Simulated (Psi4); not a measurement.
**UM06-L/aug-cc-pVDZ run of C2F3 (trifluorovinyl radical)**

Aim: the vertical electron affinity of C2F3 (trifluorovinyl radical) at UM06-L/aug-cc-pVDZ, from 2 runs. 

Program for the calculation: Psi4 1.11.

7 further runs of the same task are left out: 7 that didn't finish.

### 1 The structure to begin with

C2F3 has 5 atoms, charge 0, and is taken as a doublet. As SMILES, `F[C]=C(F)F`. The coordinates come from a PBE0-D4/def2-TZVP relaxation.

Bond lengths: F1–C2 1.297 Å, C2–C3 1.311 Å, C3–F4 1.317 Å, C3–F5 1.311 Å. Angles: F1–C2–C3 129.8°, C2–C3–F4 124.9°, C2–C3–F5 123.2°, F4–C3–F5 111.9°.

### 2 Energy and forces at UM06-L/aug-cc-pVDZ

The input, c2f3.xyz:

```xyz
5
C2F3
F      0.577720    -1.033470     1.511080
C      0.506940     0.038840     0.785720
C     -0.126500     0.247860    -0.343200
F     -0.848620    -0.650470    -0.980670
F     -0.109540     1.397240    -0.972920
```

The input, job.py:

```python
import psi4

psi4.set_memory(2200000000)
psi4.set_num_threads(1)
psi4.set_output_file('c2f3.out', False)

with open('c2f3.xyz') as f:
    atoms = ''.join(f.readlines()[2:])
mol = psi4.geometry('0 2\n' + atoms + 'symmetry c1\nno_reorient\nno_com')

options = {'basis': 'aug-cc-pVDZ', 'reference': 'uks', 'puream': True, 'e_convergence': 1e-09, 'd_convergence': 1e-08, 'scf_type': 'pk', 'dft_radial_points': 99, 'dft_spherical_points': 590, 'maxiter': 100}
psi4.set_options(options)

result, w = psi4.gradient("m06-l", return_wfn=True)
psi4.oeprop(w, "DIPOLE", "MAYER_INDICES", "QUADRUPOLE", title="M06-L")
print('gradient / Eh bohr^-1')
print(result.np.round(6))
print(f'energy = {w.energy():.10f} Eh')
```

Command:

```bash
$ python job.py
```

c2f3.out:

```text
[...]
  Running in c1 symmetry.
[...]
  Nuclear repulsion =  163.403943792540275
[...]
  Multiplicity = 2
[...]
  Nalpha       = 20
  Nbeta        = 19
[...]
    Number of basis functions: 115
[...]
   @UKS iter   1:  -375.48065669481178   -1.39306e-01   4.16545e-03 DIIS/ADIIS
[...]
   @UKS iter  16:  -375.59516153578772   -3.75167e-12   5.07468e-09 DIIS
[...]
   @S^2 Observed:                7.626589810E-01
[...]
    Orbital Energies [Eh]
    ---------------------
    Alpha Occupied:
       1A    -24.596521     2A    -24.581378     3A    -24.580233
       4A    -10.246575     5A    -10.186860     6A     -1.297242
       7A     -1.282542     8A     -1.242874     9A     -0.777732
      10A     -0.631022    11A     -0.579528    12A     -0.566608
      13A     -0.508098    14A     -0.478496    15A     -0.468248
      16A     -0.436255    17A     -0.424361    18A     -0.406998
      19A     -0.274836    20A     -0.250268
    Alpha Virtual:
      21A     -0.009758    22A     -0.005599    23A      0.011281
      24A      0.023583    25A      0.044018    26A      0.061957
[...]
  @UKS Final Energy:  -375.59516153578772
   => Energetics <=
    Nuclear Repulsion Energy =            163.4039437925402751
    One-Electron Energy =                -843.6005771741029093
    Two-Electron Energy =                 346.7500413348022903
    DFT Exchange-Correlation Energy =     -42.1485694890274090
    Empirical Dispersion Energy =           0.0000000000000000
    VV10 Nonlocal Energy =                  0.0000000000000000
    Total Energy =                       -375.5951615357877245
[...]
  -Total Gradient:
     Atom            X                  Y                   Z
    ------   -----------------  -----------------  -----------------
       1       -0.000142000922     0.013683685708    -0.008046377339
       2       -0.005702873935    -0.013439841905    -0.001406717810
       3       -0.000848288684     0.001814418723    -0.002387203331
       4        0.006693263968     0.007660878230     0.006289563041
       5        0.000059422545    -0.009673066791     0.005619302975
[...]
 Multipole Moments:
 ------------------------------------------------------------------------------------
     Multipole            Electronic (a.u.)      Nuclear  (a.u.)        Total (a.u.)
 ------------------------------------------------------------------------------------
 L = 1.  Multiply by 2.5417464519 to convert [e a0] to [Debye]
 Dipole X            :          2.2242941           -2.1567822            0.0675118
 Dipole Y            :          1.6366492           -1.6253534            0.0112958
 Dipole Z            :          2.6096566           -2.5085547            0.1011019
 Magnitude           :                                                    0.1220943
 L = 2.  Multiply by 1.3450342976 to convert [e a0^2] to [Debye ang]
 Quadrupole XX       :        -58.9587853           40.1072730          -18.8515123
 Quadrupole XY       :          6.4700113           -6.6170453           -0.1470340
[...]
```

The script printed:

```text
gradient / Eh bohr^-1
[[-1.4200e-04  1.3684e-02 -8.0460e-03]
 [-5.7030e-03 -1.3440e-02 -1.4070e-03]
 [-8.4800e-04  1.8140e-03 -2.3870e-03]
 [ 6.6930e-03  7.6610e-03  6.2900e-03]
 [ 5.9000e-05 -9.6730e-03  5.6190e-03]]
energy = -375.5951615358 Eh
```

It took 63 s on 1 thread of Intel Xeon 6975P-C (Granite Rapids), shared host; peak memory 0.8 GiB.

### 3 The singlet anion: the energy at M06-L/aug-cc-pVDZ

The input, job.dat:

```
memory 2.2 GB

molecule {
  -1 1
  F      0.577720    -1.033470     1.511080
  C      0.506940     0.038840     0.785720
  C     -0.126500     0.247860    -0.343200
  F     -0.848620    -0.650470    -0.980670
  F     -0.109540     1.397240    -0.972920
  symmetry c1
}

set {
  basis                aug-cc-pVDZ
  reference            rks
  puream               true
  e_convergence        1e-09
  d_convergence        1e-08
  scf_type             pk
  dft_radial_points    99
  dft_spherical_points 590
}

result, w = energy('m06-l', return_wfn=True)
oeprop(w, 'DIPOLE', 'MAYER_INDICES', 'LOWDIN_CHARGES')
```

Command:

```bash
$ psi4 -i job.dat -o job.out -n 1
```

job.out:

```text
[...]
  Running in c1 symmetry.
[...]
  Nuclear repulsion =  163.403943792540275
[...]
  Multiplicity = 1
[...]
  Nalpha       = 20
  Nbeta        = 20
[...]
    Number of basis functions: 115
[...]
   @RKS iter   1:  -375.33604461866582    5.30641e-03   6.55425e-03 ADIIS/DIIS
[...]
   @RKS iter  18:  -375.63885266894516   -1.64846e-12   8.73848e-09 DIIS
[...]
    Orbital Energies [Eh]
    ---------------------
    Doubly Occupied:
       1A    -24.346172     2A    -24.340689     3A    -24.316719
       4A     -9.959671     5A     -9.845708     6A     -1.061784
       7A     -1.011155     8A     -1.006273     9A     -0.489886
      10A     -0.381908    11A     -0.332797    12A     -0.305200
      13A     -0.270012    14A     -0.206772    15A     -0.204237
      16A     -0.198994    17A     -0.193557    18A     -0.176563
      19A      0.027893    20A      0.072234
[...]
  @RKS Final Energy:  -375.63885266894516
   => Energetics <=
    Nuclear Repulsion Energy =            163.4039437925402751
    One-Electron Energy =                -853.6317910613646518
    Two-Electron Energy =                 357.0372719797813943
    DFT Exchange-Correlation Energy =     -42.4482773799022226
    Empirical Dispersion Energy =           0.0000000000000000
    VV10 Nonlocal Energy =                  0.0000000000000000
    Total Energy =                       -375.6388526689451623
[...]
 Multipole Moments:
 ------------------------------------------------------------------------------------
     Multipole            Electronic (a.u.)      Nuclear  (a.u.)        Total (a.u.)
 ------------------------------------------------------------------------------------
 L = 1.  Multiply by 2.5417464519 to convert [e a0] to [Debye]
 Dipole X            :         -1.2221198            0.2658599           -0.9562599
 Dipole Y            :         -0.8868595            0.2003523           -0.6865072
 Dipole Z            :         -1.4409579            0.3092400           -1.1317178
 Magnitude           :                                                    1.6329453
[...]
```

Wall time 37 s (1 thread of Intel Xeon 6975P-C (Granite Rapids), shared host); peak memory 0.8 GiB.

### 4 Results

Level: UM06-L/aug-cc-pVDZ.

| quantity | value |
| --- | --- |
| doublet C2F3: total energy | -375.59516 Eh |
| doublet C2F3: dipole moment | 0.31 D |
| doublet C2F3: HOMO energy (highest over α and β) | -6.40 eV |
| doublet C2F3: LUMO energy (lowest over α and β) | -3.81 eV |
| doublet C2F3: ⟨S²⟩ | 0.763 |
| doublet C2F3: largest force on an atom | 0.816 eV/Å |
| singlet anion: total energy | -375.63885 Eh |
| singlet anion: HOMO energy | 1.97 eV |
| singlet anion: LUMO energy | 4.13 eV |
| singlet anion: HOMO–LUMO gap (to an unbound level, set by the basis) | 2.16 eV |
| vertical electron affinity (to the singlet anion) | 1.189 eV |

What this shows: At fixed nuclei the extra electron is bound by 1.19 eV (115 kJ/mol). The largest force (doublet C2F3) is 0.82 eV/Å: the shape isn't a stationary point for this species at this level. The HOMO (singlet anion) lies at positive energy, 1.97 eV, as semi-local functionals often give for anions; only total energies tell whether the electron is bound.
